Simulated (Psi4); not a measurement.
**C3H3N (SMILES [C-]#[N+]C=C) at CCSD(T)/6-311+G(d,p)**

Aim: the energy change on altering one bond length of C3H3N at CCSD(T)/6-311+G**, from 2 runs. 

Program for the calculation: Psi4 1.11.

### 1 The molecule

C3H3N has 7 atoms, charge 0, and is taken as a singlet. As SMILES, `[C-]#[N+]C=C`. Geometry: relaxed at GFN2-xTB.

Bond lengths: C1–N2 1.167 Å, N2–C3 1.356 Å, C3–C4 1.325 Å, C3–H5 1.083 Å, C4–H6 1.075 Å, C4–H7 1.077 Å. Angles: C1–N2–C3 179.0°, N2–C3–C4 122.6°, N2–C3–H5 114.1°, C4–C3–H5 123.2°, C3–C4–H6 121.1°, C3–C4–H7 121.5°, H6–C4–H7 117.4°.

### 2 A single-point energy at CCSD(T)/6-311+G(d,p)

File c3h3n.dat:

```
memory 1600 MB

molecule {
  0 1
  C      0.711430    -2.322280     0.468870
  N      0.559960    -1.172370     0.335730
  C      0.404760     0.166800     0.193400
  C     -0.668010     0.706600    -0.367360
  H      1.232800     0.751230     0.575140
  H     -0.765080     1.772300    -0.467880
  H     -1.475860     0.097720    -0.737890
  symmetry c1
}

set puream true
set e_convergence 1e-09
set d_convergence 1e-08
set scf_type pk
set num_frozen_docc 4

e_tot = energy('ccsd(t)/6-311+G**')
print_variables()
```

Command:

```bash
$ psi4 c3h3n.dat c3h3n.out -n 1
```

c3h3n.out:

```text
[...]
  Running in c1 symmetry.
[...]
  Nuclear repulsion =   93.359321315705984
[...]
  Multiplicity = 1
[...]
  Nalpha       = 14
  Nbeta        = 14
[...]
    Number of basis functions: 106
[...]
   @RHF iter   1:  -169.70789780772009   -9.75942e-01   3.40790e-03 DIIS/ADIIS
[...]
   @RHF iter  13:  -169.78070957594946   -8.98126e-12   4.84427e-09 DIIS
[...]
    Orbital Energies [Eh]
    ---------------------
    Doubly Occupied:
       1A    -15.609431     2A    -11.312836     3A    -11.291419
       4A    -11.259118     5A     -1.301165     6A     -1.090655
       7A     -0.915510     8A     -0.745773     9A     -0.672199
      10A     -0.580926    11A     -0.572091    12A     -0.496047
      13A     -0.484622    14A     -0.382286
[...]
  @RHF Final Energy:  -169.78070957594946
   => Energetics <=
    Nuclear Repulsion Energy =             93.3593213157059836
    One-Electron Energy =                -412.8519072582819263
    Two-Electron Energy =                 149.7118763666264840
    Total Energy =                       -169.7807095759494587
[...]
 Multipole Moments:
 ------------------------------------------------------------------------------------
     Multipole            Electronic (a.u.)      Nuclear  (a.u.)        Total (a.u.)
 ------------------------------------------------------------------------------------
 L = 1.  Multiply by 2.5417464519 to convert [e a0] to [Debye]
 Dipole X            :          1.3708952           -1.5932935           -0.2223983
 Dipole Y            :         -2.8967240            4.1117801            1.2150562
 Dipole Z            :          0.8246655           -0.9950862           -0.1704207
 Magnitude           :                                                    1.2469425
[...]
      * MP2 total energy                      = -170.340699083003585
[...]
      * CCSD total energy                     = -170.368083924200107
[...]
      * CCSD(T) total energy                  = -170.395168691421333
[...]
```

Run time: 38 s. Hardware: 1 thread of Intel Xeon 6975P-C (Granite Rapids), shared host; peak memory 1.3 GiB.

### 3 The distorted shape, same level

File input.in:

```
memory 1.6 GB

molecule mol {
  0 1
  C      0.587204    -2.409959     0.411600
  N      0.435734    -1.260049     0.278460
  C      0.280534     0.079121     0.136130
  C     -0.792236     0.618921    -0.424630
  H      1.232800     0.751230     0.575140
  H     -0.889306     1.684621    -0.525150
  H     -1.600086     0.010041    -0.795160
  symmetry c1
}

set {
  basis 6-311+G**
  reference rhf
  puream true
  e_convergence 1e-09
  d_convergence 1e-08
  scf_type pk
  num_frozen_docc 4
}

energy('ccsd(t)')
```

Command:

```bash
$ psi4 -i input.in -o input.out -n 1
```

input.out:

```text
[...]
  Running in c1 symmetry.
[...]
  Nuclear repulsion =   92.724357773445988
[...]
  Multiplicity = 1
[...]
  Nalpha       = 14
  Nbeta        = 14
[...]
    Number of basis functions: 106
[...]
   @RHF iter   1:  -169.68848371242166   -1.03228e+00   3.48055e-03 ADIIS/DIIS
[...]
   @RHF iter  13:  -169.76539549071725   -8.41283e-12   5.06749e-09 DIIS
[...]
    Orbital Energies [Eh]
    ---------------------
    Doubly Occupied:
       1A    -15.611423     2A    -11.329091     3A    -11.293003
       4A    -11.260168     5A     -1.301877     6A     -1.087162
       7A     -0.914809     8A     -0.718848     9A     -0.667064
      10A     -0.573291    11A     -0.572092    12A     -0.490042
      13A     -0.483912    14A     -0.382987
[...]
  @RHF Final Energy:  -169.76539549071725
   => Energetics <=
    Nuclear Repulsion Energy =             92.7243577734459876
    One-Electron Energy =                -411.6079690125370121
    Two-Electron Energy =                 149.1182157483737569
    Total Energy =                       -169.7653954907172533
[...]
 Multipole Moments:
 ------------------------------------------------------------------------------------
     Multipole            Electronic (a.u.)      Nuclear  (a.u.)        Total (a.u.)
 ------------------------------------------------------------------------------------
 L = 1.  Multiply by 2.5417464519 to convert [e a0] to [Debye]
 Dipole X            :          1.2565822           -1.4834688           -0.2268866
 Dipole Y            :         -2.9957099            4.1892947            1.1935848
 Dipole Z            :          0.7728198           -0.9444554           -0.1716356
 Magnitude           :                                                    1.2270211
[...]
      * MP2 total energy                      = -170.328160953429062
[...]
      * CCSD total energy                     = -170.355804460126478
[...]
      * CCSD(T) total energy                  = -170.383377315704195
[...]
```

It took 39 s on 1 thread of Intel Xeon 6975P-C (Granite Rapids), shared host; peak memory 1.3 GiB.

### 4 What came out

At CCSD(T)/6-311+G**, 4 core orbitals frozen:

| quantity | value |
| --- | --- |
| first shape: total energy | -170.39517 Eh |
| first shape: HOMO energy (Hartree–Fock orbitals) | -10.40 eV |
| first shape: LUMO energy (Hartree–Fock orbitals) | 1.72 eV |
| first shape: HOMO–LUMO gap (Hartree–Fock orbitals) | 12.12 eV |
| first shape: correlation energy (4 core orbitals frozen) | -614.5 mEh |
| first shape: (T) correction | -27.08 mEh |
| first shape: T1 diagnostic | 0.015 |
| distorted shape: total energy | -170.38338 Eh |
| distorted shape: HOMO energy (Hartree–Fock orbitals) | -10.42 eV |
| distorted shape: LUMO energy (Hartree–Fock orbitals) | 1.72 eV |
| distorted shape: HOMO–LUMO gap (Hartree–Fock orbitals) | 12.15 eV |
| distorted shape: correlation energy (4 core orbitals frozen) | -618.0 mEh |
| distorted shape: (T) correction | -27.57 mEh |
| distorted shape: T1 diagnostic | 0.015 |
| energy change with the C3–H5 bond stretched from 1.083 to 1.246 Å | 0.321 eV |

In words: With the C3–H5 bond stretched from 1.083 to 1.246 Å the energy rises by 0.32 eV (7.4 kcal/mol). The first shape isn't relaxed at this level, so the change isn't measured from a minimum. The triples (first shape) make up 4.4 % of the correlation energy. The triples (distorted shape) make up 4.5 % of the correlation energy.
